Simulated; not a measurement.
Program: an electronic-structure code.

The input (input.yaml):

```yaml
crystal:
  periodic: [false, false, false]
  atoms:
    - { symbol: B, position_ang: [0.051747, 0.152563, 0.382367] }
    - { symbol: O, position_ang: [-0.514783, -0.494001, 1.520996] }
    - { symbol: H, position_ang: [-1.41546, -0.768834, 1.344735] }
    - { symbol: H, position_ang: [1.237888, -0.115309, 0.189211] }
    - { symbol: H, position_ang: [-0.631256, 0.168271, -0.645708] }
    - { symbol: "N", position_ang: [0.155359, 1.78256, 0.799411] }
    - { symbol: H, position_ang: [0.633476, 2.325037, 0.079399] }
    - { symbol: H, position_ang: [-0.764269, 2.194535, 0.963545] }
    - { symbol: H, position_ang: [0.687, 1.85858, 1.668044] }
basis:
  gaussian: { orbitals: def2-SVP }
hamiltonian:
  xc: pbe0
neb:
  order_check: false
  images: 5
  f_tol: 0.2
  max_iterations: 8
  final_atoms:
    - { symbol: B, position_ang: [0.264169, 0.63589812, -0.27138846] }
    - { symbol: O, position_ang: [-0.39587379, -0.38380367, 2.37588053] }
    - { symbol: H, position_ang: [-1.22282997, -0.66858592, 1.97272971] }
    - { symbol: H, position_ang: [1.33300561, 0.08162004, -0.3158865] }
    - { symbol: H, position_ang: [-0.73842822, 0.13848496, -0.72960148] }
    - { symbol: "N", position_ang: [0.17750924, 1.90989925, 0.29374702] }
    - { symbol: H, position_ang: [0.98350947, 2.41314774, 0.6442839] }
    - { symbol: H, position_ang: [-0.67158566, 2.46135112, 0.29151014] }
    - { symbol: H, position_ang: [-0.28977368, 0.51539035, 2.04072512] }
  initial_path: idpp
  relax_end_points: true
```

Launched with:

```bash
$ dft run input.yaml --threads 2 --pin off --max-ram 3072MiB --backend cpu --events-out ev --progress --plain --runs-dir out
```

**Question.** Does this input run?

**Answer.** The input was rejected before any iteration.

```
Error: invalid value for `basis.gaussian`: such a run doesn't read neb.relax_end_points; remove what it names
```

Time and hardware: the PBE0/def2-SVP path search behind this (9 atoms in its input) lasted 0.02 s of wall time on 2 threads of Arm Neoverse V2. The host was shared, and the program was a development build.
